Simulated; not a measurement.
in.yaml

```yaml
crystal:
  periodic: [false, false, false]
  atoms:
    - {symbol: Ge, position_ang: [0.000000, 0.000000, 2.289900]}
    - {symbol: Si, position_ang: [0.000000, 0.000000, 0.000000]}
    - {symbol: Ge, position_ang: [0.000000, 0.000000, -2.289900]}
basis:
  gaussian: {orbitals: cc-pVDZ}
total_charge: 1
magnetization: {spin_polarized: false, initial_magnetization: 3}
correlation: {method: ccsd_t, electrons: outside_noble_gas}
accuracy: high
scf: {lower_state_search: off}
output: {forces: true}
```

```sh
$ dft run in.yaml --threads 1 --pin off --events-out ev --progress --plain --max-ram 2393MiB
```

(1) Roughly how long does this take on 1 thread of Arm Neoverse V1, shared host, and how much host memory?

```
these checks for a lower state are left out or cut short: starts, cluster_reference, orbital_swaps, neighbouring_geometries, increment
1368 factors; integrals over basis functions are off by at most 4.4e-9 eV
mean field evaluation 1: about -120796.0259 eV, gradient 1.0e1 eV
mean field evaluation 2: about -120796.1930 eV, gradient 1.0e1 eV
mean field evaluation 4: about -120796.9030 eV, gradient 1.5e0 eV
mean field evaluation 8: about -120796.9394 eV, gradient 1.2e-1 eV
mean field evaluation 16: about -120796.9398 eV, gradient 2.0e-3 eV
mean field evaluation 32: about -120796.9398 eV, gradient 1.6e-6 eV
mean field evaluation 64: about -120798.7553 eV, gradient 2.7e-8 eV
mean field -120798.75532193 eV, -4439.2723777438 hartree, gradient 3.4e-8 eV, S^2 3.750000; 3 other end points of the search recorded, 0 dependent functions left out
33 core orbitals not correlated: weight in the atoms' cores, before any rotation towards them, 1.000 or more for the frozen orbitals, at most 0.000 for the correlated occupied ones
reference -120798.75532193 eV, -4439.2723777438 hartree; 7, 4 occupied and 32, 35 virtual orbitals, 1368 factors
second order -4.61160706 eV of doubles, -0.10040460 eV of singles
cycle   1  -5.47870832 eV  change   -7.6e-1 eV  update   9.5e-2
cycle   2  -5.80237742 eV  change   -3.2e-1 eV  update   3.8e-2
cycle   3  -5.83989468 eV  change   -3.8e-2 eV  update   1.5e-2
cycle   4  -5.84186122 eV  change   -2.0e-3 eV  update   6.9e-3
cycle   5  -5.84087248 eV  change    9.9e-4 eV  update   2.8e-3
cycle   6  -5.84056988 eV  change    3.0e-4 eV  update   1.0e-3
cycle   7  -5.84055884 eV  change    1.1e-5 eV  update   3.5e-4
cycle   8  -5.84062370 eV  change   -6.5e-5 eV  update   1.1e-4
cycle   9  -5.84062167 eV  change    2.0e-6 eV  update   4.2e-5
cycle  10  -5.84061087 eV  change    1.1e-5 eV  update   1.3e-5
cycle  11  -5.84061315 eV  change   -2.3e-6 eV  update   4.3e-6
cycle  12  -5.84061328 eV  change   -1.3e-7 eV  update   1.6e-6
cycle  13  -5.84061387 eV  change   -6.0e-7 eV  update   5.6e-7
cycle  14  -5.84061362 eV  change    2.6e-7 eV  update   2.0e-7
cycle  15  -5.84061348 eV  change    1.4e-7 eV  update   8.6e-8
cycle  16  -5.84061345 eV  change    2.6e-8 eV  update   4.4e-8
cycle  17  -5.84061346 eV  change   -3.2e-9 eV  update   2.8e-8
cycle  18  -5.84061332 eV  change    1.3e-7 eV  update   8.7e-8
cycle  19  -5.84061330 eV  change    2.5e-8 eV  update   3.3e-8
cycle  20  -5.84061330 eV  change  -3.9e-10 eV  update   1.1e-8
cycle  21  -5.84061330 eV  change    2.2e-9 eV  update   4.5e-9
cycle  22  -5.84061330 eV  change   7.9e-10 eV  update   1.8e-9
cycle  23  -5.84061330 eV  change   6.6e-10 eV  update  7.3e-10
perturbative correction -0.27379637 eV, -0.0100618309 hartree
the calculation of the forces begins
Total energy: -120804.86973159 eV, -4439.4970781544 hartree
Atom 0 at     0.000000     0.000000     2.289900 Å, force     0.000000     0.000000     1.955629 eV/Å
Atom 1 at     0.000000     0.000000     0.000000 Å, force    -0.000000    -0.000000     0.000000 eV/Å
Atom 2 at     0.000000     0.000000    -2.289900 Å, force     0.000000     0.000000    -1.955629 eV/Å
Dipole moment:    -0.000000    -0.000000    -0.000000 e Å
Checks for a lower state left out: starts, cluster_reference, orbital_swaps, neighbouring_geometries, increment
```

Forces (eV/Å):
```
Ge   0.000  0.000  1.956
Si   0.000  0.000  0.000
Ge   0.000  0.000 -1.956
```

Results:

(1) 24 s wall and 0.33 GiB.
